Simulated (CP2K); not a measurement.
# r2SCAN/cc-pVDZ run of CH6N2 (methylhydrazine)

Aim: the energy change on altering one bond length of CH6N2 (methylhydrazine) at r2SCAN/cc-pVDZ, from 2 runs. 

The calculation is run with CP2K 2026.2.

1 further run of the same task is left out (set aside as unsound or not needed).

**1. The molecule**

CH6N2: 9 atoms, total charge 0, spin state singlet. SMILES: `CNN`. The shape is that of a PBE0-D4/def2-TZVP optimisation. This is one conformer, not always the lowest.

Bond lengths: C1–N2 1.445 Å, N2–N3 1.412 Å, C1–H4 1.102 Å, C1–H5 1.093 Å, C1–H6 1.091 Å, N2–H7 1.015 Å, N3–H8 1.017 Å, N3–H9 1.011 Å. Some angles: C1–N2–N3 110.6°, C1–N2–H7 109.7°, N3–N2–H7 111.5°, N2–C1–H4 114.0°, N2–C1–H5 108.8°, N2–C1–H6 109.0°, N2–N3–H8 112.5°, N2–N3–H9 108.7°, H4–C1–H5 108.3°, H4–C1–H6 107.9°.

**2. A single-point energy at r2SCAN/cc-pVDZ**

qs.inp reads:

```
&GLOBAL
    PROJECT_NAME qs
    RUN_TYPE ENERGY
    PRINT_LEVEL MEDIUM
&END GLOBAL

&FORCE_EVAL
    METHOD Quickstep
    &DFT
        BASIS_SET_FILE_NAME ./cc_pvdz.basis
        POTENTIAL_FILE_NAME POTENTIAL
        ! Quickstep
        &QS
            METHOD GAPW
            EPS_DEFAULT 1.0E-10
        &END QS
        &MGRID
            CUTOFF 280
            REL_CUTOFF 50
            NGRIDS 4
        &END MGRID
        &POISSON
            PERIODIC NONE
            POISSON_SOLVER MULTIPOLE
        &END POISSON
        &SCF
            SCF_GUESS ATOMIC
            EPS_SCF 1.0E-07
            MAX_SCF 100
            ADDED_MOS 3
            &DIAGONALIZATION
                ALGORITHM STANDARD
            &END DIAGONALIZATION
            &MIXING
                METHOD BROYDEN_MIXING
                ALPHA 0.4
                NBUFFER 4
            &END MIXING
        &END SCF
        &XC
            &XC_FUNCTIONAL
                &MGGA_X_R2SCAN
                &END MGGA_X_R2SCAN
                &MGGA_C_R2SCAN
                &END MGGA_C_R2SCAN
            &END XC_FUNCTIONAL
        &END XC
        &PRINT
            &MOMENTS
                PERIODIC F
                REFERENCE COM
                MAX_MOMENT 1
            &END MOMENTS
            &MO ON
                ENERGIES T
                OCCUPATION_NUMBERS T
                NDIGITS 6
                &EACH
                    QS_SCF 0
                &END EACH
                ADD_LAST NUMERIC
            &END MO
            &LOWDIN ON
            &END LOWDIN
            &HIRSHFELD OFF
            &END HIRSHFELD
        &END PRINT
    &END DFT
    &SUBSYS
        &CELL
            ABC 9.6 10.3 9.6
            PERIODIC NONE
        &END CELL
        &COORD
            C     -0.632300     0.772800    -0.416900
            N      0.617000     0.174400    -0.007000
            N      0.386900    -0.878100     0.905200
            H     -1.339400     0.063700    -0.877000
            H     -0.423200     1.566400    -1.138500
            H     -1.118900     1.213000     0.454700
            H      1.126500    -0.146800    -0.824300
            H      0.164900    -1.755100     0.439600
            H      1.218500    -1.010300     1.464200
        &END COORD
        &TOPOLOGY
            &CENTER_COORDINATES
            &END CENTER_COORDINATES
        &END TOPOLOGY
        &KIND C
            BASIS_SET cc-pVDZ
            POTENTIAL ALL
            LEBEDEV_GRID 194
            RADIAL_GRID 100
        &END KIND
        &KIND N
            BASIS_SET cc-pVDZ
            POTENTIAL ALL
            LEBEDEV_GRID 194
            RADIAL_GRID 100
        &END KIND
        &KIND H
            BASIS_SET cc-pVDZ
            POTENTIAL ALL
            LEBEDEV_GRID 194
            RADIAL_GRID 100
        &END KIND
    &END SUBSYS
&END FORCE_EVAL
```

Run with:

```sh
$ OMP_NUM_THREADS=1 cp2k.psmp -i qs.inp -o qs.out
```

What it wrote, cut to the lines that bear on the results:

```text
CP2K| version string:                                       CP2K version 2026.2
[...]
 GLOBAL| Method name                                                        CP2K
[...]
 GLOBAL| Run type                                                         ENERGY
[...]
 DFT| Spin restricted Kohn-Sham (RKS) calculation                            RKS
 DFT| Multiplicity                                                             1
[...]
 DFT| Charge                                                                   0
[...]
 FUNCTIONAL| MGGA_X_R2SCAN:
[...]
 FUNCTIONAL| MGGA_C_R2SCAN:
[...]
 QS| Method:                                                                GAPW
[...]
 QS| Density cutoff [a.u.]:                                                140.0
[...]
 QS| Relative density cutoff [a.u.]:                                        25.0
[...]
                             - Atoms:                                          9
[...]
                             - Spherical basis functions:                     72
[...]
 Number of electrons:                                                         26
[...]
     1 NoMix/Diag. 0.40E+00    1.3     0.85797235      -151.5556725654 -1.52E+02
[...]
    28 Broy./Diag. 0.40E+00    1.4     0.00000007      -151.0857530753 -3.22E-10
  *** SCF run converged in    28 steps ***
[...]
  Overlap energy of the core charge distribution:               0.00000288745356
  Self energy of the core charge distribution:               -133.17474385863676
  Core Hamiltonian energy:                                    -18.86782761913792
  Hartree energy:                                              47.94192979350292
  Exchange-correlation energy:                                 -9.24804115389201
[...]
                     Mulliken Population Analysis
 #  Atom  Element  Kind  Atomic population                           Net charge
       1     C        1          5.938532                              0.061468
       2     N        2          7.237280                             -0.237280
       3     N        2          7.149619                             -0.149619
       4     H        3          1.002414                             -0.002414
       5     H        3          0.976612                              0.023388
       6     H        3          0.959265                              0.040735
       7     H        3          0.915363                              0.084637
       8     H        3          0.919763                              0.080237
       9     H        3          0.901153                              0.098847
 # Total charge                             26.000000                 -0.000000
[...]
  Dipole moment [Debye]
    X=  0.6348777E+00 Y= -0.1239621E+01 Z= -0.1192629E+01  Total=      1.8336015
 ENERGY| Total FORCE_EVAL ( QS ) energy [hartree]           -151.085753075290000
[...]
```

Wall time 40 s (1 thread of Arm Neoverse V1, shared host); peak memory 0.78 GiB.

**3. The distorted shape**

gas.inp reads:

```
&GLOBAL
   PROJECT_NAME gas
   RUN_TYPE ENERGY
   PRINT_LEVEL MEDIUM
&END GLOBAL
&FORCE_EVAL
   METHOD QUICKSTEP
   &DFT
      BASIS_SET_FILE_NAME ./cc_pvdz.basis
      POTENTIAL_FILE_NAME POTENTIAL
      &QS
         METHOD GAPW
         EPS_DEFAULT 1.0E-10
      &END QS
      ! real-space grids
      &MGRID
         CUTOFF 280
         REL_CUTOFF 50
         NGRIDS 4
      &END MGRID
      ! cluster boundary conditions
      &POISSON
         PERIODIC NONE
         POISSON_SOLVER MULTIPOLE
      &END POISSON
      &SCF
         SCF_GUESS ATOMIC
         EPS_SCF 1.0E-06
         MAX_SCF 30
         &OT
            MINIMIZER DIIS
            PRECONDITIONER FULL_SINGLE_INVERSE
         &END OT
         &OUTER_SCF
            EPS_SCF 1.0E-06
            MAX_SCF 5
         &END OUTER_SCF
      &END SCF
      ! exchange and correlation
      &XC
         &XC_FUNCTIONAL
            &MGGA_X_R2SCAN
            &END MGGA_X_R2SCAN
            &MGGA_C_R2SCAN
            &END MGGA_C_R2SCAN
         &END XC_FUNCTIONAL
      &END XC
      &PRINT
         &MOMENTS
            PERIODIC F
            REFERENCE COM
            MAX_MOMENT 1
         &END MOMENTS
         &MO_CUBES
            NLUMO 3
            NHOMO -1
            WRITE_CUBE F
         &END MO_CUBES
         &LOWDIN ON
         &END LOWDIN
         &HIRSHFELD OFF
         &END HIRSHFELD
      &END PRINT
   &END DFT
   &SUBSYS
      &CELL
         ABC 9.6 10.8 9.6
         PERIODIC NONE
      &END CELL
      &COORD
         C     -0.521293     1.211327    -0.184086
         N      0.728007     0.612927     0.225814
         N      0.497907    -0.439573     1.138014
         H     -1.228393     0.502227    -0.644186
         H     -0.312193     2.004927    -0.905686
         H     -1.007893     1.651527     0.687514
         H      1.237507     0.291727    -0.591486
         H      0.164900    -1.755100     0.439600
         H      1.329507    -0.571773     1.697014
      &END COORD
      &TOPOLOGY
         &CENTER_COORDINATES
         &END CENTER_COORDINATES
      &END TOPOLOGY
      &KIND C
         BASIS_SET cc-pVDZ
         POTENTIAL ALL
         LEBEDEV_GRID 194
         RADIAL_GRID 100
      &END KIND
      &KIND N
         BASIS_SET cc-pVDZ
         POTENTIAL ALL
         LEBEDEV_GRID 194
         RADIAL_GRID 100
      &END KIND
      &KIND H
         BASIS_SET cc-pVDZ
         POTENTIAL ALL
         LEBEDEV_GRID 194
         RADIAL_GRID 100
      &END KIND
   &END SUBSYS
&END FORCE_EVAL
```

Run with:

```sh
$ OMP_NUM_THREADS=1 cp2k.psmp -i gas.inp > gas.out 2>&1
```

What it wrote, cut to the lines that bear on the results:

```text
CP2K| version string:                                       CP2K version 2026.2
[...]
 GLOBAL| Method name                                                        CP2K
[...]
 GLOBAL| Run type                                                         ENERGY
[...]
 DFT| Spin restricted Kohn-Sham (RKS) calculation                            RKS
 DFT| Multiplicity                                                             1
[...]
 DFT| Charge                                                                   0
[...]
 FUNCTIONAL| MGGA_X_R2SCAN:
[...]
 FUNCTIONAL| MGGA_C_R2SCAN:
[...]
 QS| Method:                                                                GAPW
[...]
 QS| Density cutoff [a.u.]:                                                140.0
[...]
 QS| Relative density cutoff [a.u.]:                                        25.0
[...]
                             - Atoms:                                          9
[...]
                             - Spherical basis functions:                     72
[...]
 Number of electrons:                                                         26
[...]
     1 OT DIIS     0.80E-01    1.4     0.57346724      -144.7723216447 -1.45E+02
[...]
    14 OT DIIS     0.80E-01    1.5     0.00000083      -151.0187324910 -6.34E-12
  *** SCF run converged in    14 steps ***
[...]
  Overlap energy of the core charge distribution:               0.00000272209261
  Self energy of the core charge distribution:               -133.17474385863676
  Core Hamiltonian energy:                                    -19.25442282253512
  Hartree energy:                                              48.26167808053538
  Exchange-correlation energy:                                 -9.09577080184534
[...]
  Dipole moment [Debye]
    X=  0.8230843E+00 Y= -0.7153660E-01 Z= -0.1316417E+01  Total=      1.5542004
[...]
 HOMO - LUMO gap [eV] :    4.233792
 ENERGY| Total FORCE_EVAL ( QS ) energy [hartree]           -151.018732490971843
[...]
```

It took 2.7 min on 1 thread of Arm Neoverse V1, shared host; peak memory 0.62 GiB.

**4. Results**

At r2SCAN/cc-pVDZ:

| quantity | value |
| --- | --- |
| first shape: total energy | -151.08575 Eh |
| first shape: dipole moment | 1.83 D |
| first shape: HOMO energy | -5.02 eV |
| first shape: LUMO energy | 1.70 eV |
| first shape: HOMO–LUMO gap | 6.72 eV |
| distorted shape: total energy | -151.01873 Eh |
| distorted shape: dipole moment | 1.55 D |
| distorted shape: HOMO energy | -5.44 eV |
| distorted shape: LUMO energy | -1.20 eV |
| distorted shape: HOMO–LUMO gap | 4.23 eV |
| energy change with the N3–H8 bond stretched from 1.017 to 1.526 Å | 1.824 eV |

**Reading.** With the N3–H8 bond stretched from 1.017 to 1.526 Å the energy rises by 1.82 eV (42 kcal/mol). The first shape isn't relaxed at this level, so the change isn't measured from a minimum.
